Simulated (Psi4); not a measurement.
# [C3H3]− (SMILES C#C[CH2-]): a first try and a second

Wanted: a single-point energy of [C3H3]−, CEPA(3)/jun-cc-pV(D+d)Z (Cholesky decomposition).

The results are computed with Psi4 1.11.

## 1. Starting point

[C3H3]− has 6 atoms, charge -1, and is taken as a singlet. As SMILES, `C#C[CH2-]`. Geometry: relaxed at GFN2-xTB.

Bond lengths: C1–C2 1.255 Å, C2–C3 1.343 Å, C1–H4 1.091 Å, C3–H5 1.092 Å, C3–H6 1.091 Å. Angles: C1–C2–C3 164.4°, C2–C1–H4 129.2°, C2–C3–H5 122.3°, C2–C3–H6 122.4°, H5–C3–H6 115.2°.

## 2. Try one

The input, calc.inp:

```
memory 1.6 GB

molecule geom {
  -1 1
  C     -1.120160    -0.982420    -0.458390
  C     -0.252910    -0.138410    -0.126320
  C      0.818480     0.476380     0.400200
  H     -2.013560    -0.849860    -1.070370
  H      1.769820     0.549390    -0.130810
  H      0.798330     0.944930     1.385710
  units angstrom
}

set {
  basis           jun-cc-pV(D+d)Z
  scf_type        cd
  freeze_core     true
  maxiter         4
  fail_on_maxiter false
}

E, wfn = energy('cepa(3)', return_wfn=True)
```

The run is started by

```
$ psi4 -n 1 calc.inp calc.out
```

calc.out:

```text
Psi4 1.11 release

   => Loading Basis Set <=

    Name: JUN-CC-PV(D+D)Z
    Role: ORBITAL
    Keyword: BASIS

         ---------------------------------------------------------
                                   SCF
                              RHF Reference
                        1 Threads,   1525 MiB Core
         ---------------------------------------------------------

  ==> Geometry <==

    Molecular point group: c1
    Full point group: C1

    Geometry (in Angstrom), charge = -1, multiplicity = 1:

[... 78 lines left out ...]
   @RHF iter   1:  -115.05585683294939   -8.51647e-01   7.23277e-03 DIIS/ADIIS
[... 2 lines left out ...]
   @RHF iter   4:  -115.23661781080143   -1.60048e-03   3.23138e-04 DIIS/ADIIS
[... 1 line left out ...]
PsiException: Could not converge SCF iterations in 4 iterations.
[... 1 line left out ...]
  Energy and/or wave function did not converge, but proceeding anyway.
[... 22 lines left out ...]
    Final Occupation by Irrep:
[... 10 lines left out ...]
    One-Electron Energy =                -264.7726055407842409
[... 16 lines left out ...]
 Dipole X            :         -0.8683096            0.9592587            0.0909491
[... 22 lines left out ...]
 OEINTS: Overlap, kinetic, potential, dipole, and quadrupole integrals
[... 59 lines left out ...]
        e_convergence:                  1.000e-06
[... 30 lines left out ...]

RuntimeError:
Fatal Error:   CEPA iterations did not converge.

Printing out the relevant lines from the Psithon --> Python processed input file:
    core.set_global_option("BASIS", "jun-cc-pV(D+d)Z")
    core.set_global_option("SCF_TYPE", "cd")
    core.set_global_option("FREEZE_CORE", "true")
    core.set_global_option("MAXITER", 4)
    core.set_global_option("FAIL_ON_MAXITER", "false")
--> E, wfn = energy('cepa(3)', return_wfn=True)

!----------------------------------------------------------------------------------!
!                                                                                  !
! Fatal Error:   CEPA iterations did not converge.                                 !
!                                                                                  !
!----------------------------------------------------------------------------------!

    Psi4 run time: 0:00:02.56
```

Wall time 3.3 s (1 thread of Intel Xeon 6975P-C (Granite Rapids), shared host); peak memory 0.39 GiB.

## 3. Reading the log

No converged result was reached.

The telling line is `Fatal Error:   CEPA iterations did not converge.`. The cause is that the iteration cap is too low for convergence. The sound input differs in these keys, not all of which need be the cause: SCF iteration cap at its default in place of 4; fail on maxiter at its default in place of no.

## 4. The mended input

The input, input.in:

```
memory 1600 MB

molecule geom {
  -1 1
  C     -1.120160    -0.982420    -0.458390
  C     -0.252910    -0.138410    -0.126320
  C      0.818480     0.476380     0.400200
  H     -2.013560    -0.849860    -1.070370
  H      1.769820     0.549390    -0.130810
  H      0.798330     0.944930     1.385710
  units angstrom
}

set {
  basis       jun-cc-pV(D+d)Z
  scf_type    cd
  freeze_core true
}

energy("cepa(3)")
```

The run is started by

```
$ psi4 -i input.in -o input.out -n 1
```

input.out:

```text
Psi4 1.11 release

   => Loading Basis Set <=

    Name: JUN-CC-PV(D+D)Z
    Role: ORBITAL
    Keyword: BASIS

         ---------------------------------------------------------
                                   SCF
                              RHF Reference
                        1 Threads,   1525 MiB Core
         ---------------------------------------------------------

  ==> Geometry <==

    Molecular point group: c1
    Full point group: C1

    Geometry (in Angstrom), charge = -1, multiplicity = 1:

[... 75 lines left out ...]
                        Total Energy        Delta E     RMS |[F,P]|
[... 4 lines left out ...]
   @RHF iter   3:  -115.23501732966359   -4.28697e-02   5.73717e-04 DIIS/ADIIS
[... 3 lines left out ...]
   @RHF iter   7:  -115.23732096497551   -4.06279e-05   2.21933e-05 DIIS
[... 3 lines left out ...]
   @RHF iter  11:  -115.23732929958231   -9.72477e-10   6.34556e-08 DIIS
[... 25 lines left out ...]
    Final Occupation by Irrep:
[... 11 lines left out ...]
    Two-Electron Energy =                  96.1942958560691750
[... 17 lines left out ...]
 Dipole Z            :         -0.4304802            0.3191590           -0.1113212
[... 80 lines left out ...]
        e_convergence:                  1.000e-06
[... 31 lines left out ...]
  CEPA(3) iterations converged!

        OS SCS-MP2 correlation energy:          -0.365544121816
        SS SCS-MP2 correlation energy:          -0.034501464496
        SCS-MP2 correlation energy:             -0.400045586312
      * SCS-MP2 total energy:                 -115.637374885959

        OS MP2 correlation energy:              -0.304620101513
        SS MP2 correlation energy:              -0.103504393489
        MP2 correlation energy:                 -0.408124495002
      * MP2 total energy:                     -115.645453794649

        OS CEPA(3) correlation energy:          -0.337301920081
        SS CEPA(3) correlation energy:          -0.090143304938
        CEPA(3) correlation energy:             -0.427445225019
      * CEPA(3) total energy:                 -115.664774524666

  Total time for CEPA(3) iterations:       0.52 s (user)
                                        0.39 s (system)
                                           1 s (total)

  Time per iteration:                   0.03 s (user)
                                        0.02 s (system)
                                        0.06 s (total)

	total time  =          1 seconds =       0.02 minutes

    Psi4 run time: 0:00:03.84
```

Wall time 4.8 s (1 thread of Intel Xeon 6975P-C (Granite Rapids), shared host); peak memory 0.38 GiB.

## 5. What came out

Level: CEPA(3)/jun-cc-pV(D+d)Z (Cholesky decomposition).

```
                                   quantity          value
                               total energy  -115.66477 Eh
        HOMO energy (Hartree–Fock orbitals)       -1.45 eV
        LUMO energy (Hartree–Fock orbitals)        5.35 eV
      HOMO–LUMO gap (Hartree–Fock orbitals)        6.80 eV
correlation energy (3 core orbitals frozen)     -427.4 mEh
```
